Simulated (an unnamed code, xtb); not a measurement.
Stretching the S1–O2 bond in SO (multiplicity 3 held). Energies count from the point at 1.490 Å.


```
level                                       energy at R = 5.960 Å (kcal/mol)  cost
------------------------------------------  --------------------------------  ----
GFN2-xTB                                                              188.14     -
RO-HF/cc-pV(D+d)Z                                                     367.68     -
U-HF/cc-pV(D+d)Z                                                       54.34     -
U-MP2/cc-pV(D+d)Z                                                     124.32     -
U-SCS-MP2/cc-pV(D+d)Z                                                 114.78     -
U-CCSD/cc-pV(D+d)Z                                                    106.29     -
U-CCSD(T)/cc-pV(D+d)Z                                                 108.74     -
CASSCF(12,8)/cc-pV(D+d)Z                                               80.99     -
SC-NEVPT2 on CASSCF(12,8)/cc-pV(D+d)Z                                 103.01     -
FIC-NEVPT4(SD) on CASSCF(12,8)/cc-pV(D+d)Z                             99.29    ×1
FIC-MRCISD on CASSCF(12,8)/cc-pV(D+d)Z                                 96.89     -
FIC-MRCISD+Q on CASSCF(12,8)/cc-pV(D+d)Z                               98.63    ×1
```

The rows run from 54.34 (U-HF/cc-pV(D+d)Z) to 367.68 kcal/mol (RO-HF/cc-pV(D+d)Z). In cc-pV(D+d)Z the value moves U-HF 54.34, U-MP2 124.32, U-CCSD 106.29, U-CCSD(T) 108.74, a shift of 54.40 from U-HF to U-CCSD(T).

R- and RO- levels are restricted; in cc, def2 and unpolarised 6-31G sets they are followed outwards from rest. U- levels take the lowest unrestricted solution at each point, which mixes spins at long bonds. Active spaces are followed from rest. Levels need not reach the same state.

Cores are frozen in the correlated methods.

Doubts at one or more of the structures used: a restricted determinant that unrestricted orbitals would lower (RO-HF/cc-pV(D+d)Z); a spin-contaminated determinant (U-HF/cc-pV(D+d)Z, U-MP2/cc-pV(D+d)Z, U-SCS-MP2/cc-pV(D+d)Z, U-CCSD/cc-pV(D+d)Z, U-CCSD(T)/cc-pV(D+d)Z); the program's own flag: large difference (U-CCSD/cc-pV(D+d)Z, U-CCSD(T)/cc-pV(D+d)Z).

Run with the unnamed code (Gaussian orbitals); xtb for the GFN methods. Each number belongs to the level named beside it. The GFN methods have no spin term and hold the electronic entropy of 300 K.

Costs are rough ratios of core time to FIC-NEVPT4(SD) on CASSCF(12,8)/cc-pV(D+d)Z (about 2.3 s over the structures, on one shared machine); a dash marks a level with no comparable run of its own.

The unnamed code is a program for electronic structure.
